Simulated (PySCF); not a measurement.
Isomers of C3H5P and their computed core-level spectra.

Method: delta-SCF UKS SCAN, pcX-2 on the ionised atom, pcseg-1 elsewhere, spin-free X2C in PySCF 2.14.0. Geometries: GFN2-xTB; isolated species, one conformer each.

Line lists (1s up to Mg, 2p3/2 beyond; areas count atoms within a level, one atom standing for each set equivalent by bonding):
1. C 1s: 290.37 (area 1), 290.84 (area 1), 291.29 (area 1) eV; P 2p3/2: 136.24 eV
2. C 1s: 290.11 (area 1), 290.39 (area 1), 290.68 (area 1) eV; P 2p3/2: 136.97 eV
3. C 1s: 290.08 (area 1), 290.60 (area 2) eV; P 2p3/2: 136.38 eV

Structures:
A. `CP1C=C1`
B. `C#CPC`
C. `CC1=CP1`

Question: Match each list to its structure.

Answer: 
- 1 = C: another candidate has the same counts of sites, so positions decide. C 1s: 290.37 alkene CH carbon, 290.84 fully substituted alkene carbon, 291.29 allylic carbon; P 2p3/2: 136.24 phosphine phosphorus.
- 2 = B: another candidate has the same counts of sites, so positions decide. C 1s: 290.11 terminal alkyne carbon, 290.39 alkyne carbon, 290.68 sp3 carbon bound to phosphorus; P 2p3/2: 136.97 phosphine phosphorus.
- 3 = A: no other candidate has these counts of sites. C 1s: 290.08 sp3 carbon bound to phosphorus, 290.60 alkene CH carbon (×2); P 2p3/2: 136.38 phosphine phosphorus.

Spin–orbit coupling isn't in the SCF: each 2p doublet comes from a relaxed spin-free hole plus a matrix of the shell (mean-field spin–orbit coupling and the ground-state 2p splitting), with 2p3/2 averaged over its two sublevels. 2 of these hole states are spin-contaminated (⟨S²⟩ up to 0.87, against 0.75; counted from 0.85) and less certain.

Run times: 3 timed runs behind this (inputs of 9 atoms) needed 11 to 20 s of wall time each, on one thread of Arm Neoverse V1 or Arm Neoverse V2 (where recorded). Some hosts were shared with other jobs, which can slow a run.
